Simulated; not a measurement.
# What each rung costs, and what it gives

Saddle point of CH₅NO₂S, closed shell (CH₃NOS ([NH2][C]([OH])[S]) + H₂O → CH₃NOS ([NH2][C]([O])[SH]) + H₂O; bonds formed: H1–O7, S5–H6; bonds broken: H1–O2, H6–O7), PBE0-D4/def2-TZVP structure:

```tsv
atom	x (Å)	y (Å)	z (Å)
H1	-0.5353	-1.3836	-0.2440
O2	0.6795	-0.7901	-0.2055
C3	0.5212	0.4076	0.1360
N4	1.6059	1.1864	0.2508
S5	-1.0202	1.1307	0.4724
H6	-1.6725	-0.3451	0.1509
O7	-1.6180	-1.5137	-0.1516
H8	2.5121	0.7850	0.0832
H9	1.5193	2.1424	0.5407
H10	-1.9921	-1.6195	-1.0328
```

Barriers are electronic and count from the start structure reached by relaxing down the imaginary mode.

Program: an electronic-structure code. Basis: as named in each row. Cores are frozen in the correlated methods. B3LYP uses VWN-RPA correlation. Extrapolation: Hartree–Fock as exp(−7.88 √X), correlation as X^−2.97.

Times are rough, for one single point on 4 threads of a shared host (AMD EPYC 7R43).

The estimate by CCSD(T) at an estimated basis limit (MP2 extrapolated from triple and quadruple zeta, plus CCSD(T) − MP2 in triple zeta) is 58.3 kJ/mol.

```
      method       basis  time (s)  barrier (kJ/mol)  method less estimate
          HF      STO-3G   under 1              32.0                 -26.3
      PBE-D4      STO-3G   under 1            -103.1                -161.4
       SPW92    def2-SVP   under 1               4.7                 -53.6
    B3LYP-D4       6-31G   under 1              47.4                 -10.9
      PBE-D4    def2-SVP   under 1              22.5                 -35.8
     PBE0-D4    def2-SVP   under 1              37.7                 -20.6
       SPW92  def2-TZVPP         1              12.8                 -45.4
      PBE-D4  def2-TZVPP         2              30.5                 -27.8
     BLYP-D4  def2-TZVPP         2              39.7                 -18.5
    B3LYP-D4  def2-TZVPP         2              49.8                  -8.5
    BHLYP-D4  def2-TZVPP         2              65.9                   7.6
     PBE0-D4  def2-TZVPP         2              43.9                 -14.4
     wB97M-V    def2-SVP         2              49.7                  -8.6
CAM-B3LYP-D4  def2-TZVPP         3              51.5                  -6.8
   r2SCAN-D4  def2-TZVPP         3              36.1                 -22.1
  r2SCAN0-D4  def2-TZVPP         4              47.3                 -11.0
  RPA on PBE  def2-TZVPP         4              54.7                  -3.5
     CCSD(T)    def2-SVP         4              56.0                  -2.3
      B2PLYP  def2-TZVPP         4              52.8                  -5.5
    PBE-QIDH  def2-TZVPP         4              51.9                  -6.4
     wB97X-V  def2-TZVPP         5              53.0                  -5.3
      B97M-V  def2-TZVPP         6              54.9                  -3.3
     wB97M-V  def2-TZVPP         6              57.0                  -1.3
         MP2  def2-QZVPP        16              51.2                  -7.1
     CCSD(T)  def2-TZVPP       100              57.3                  -1.0
```

All methods are single points on the PBE0-D4 structures; a negative value means that the method puts the saddle structure below the start.

T1 diagnostic: at most 0.015.

Labels in which every atom is bracketed show which atoms are joined, not bond orders.
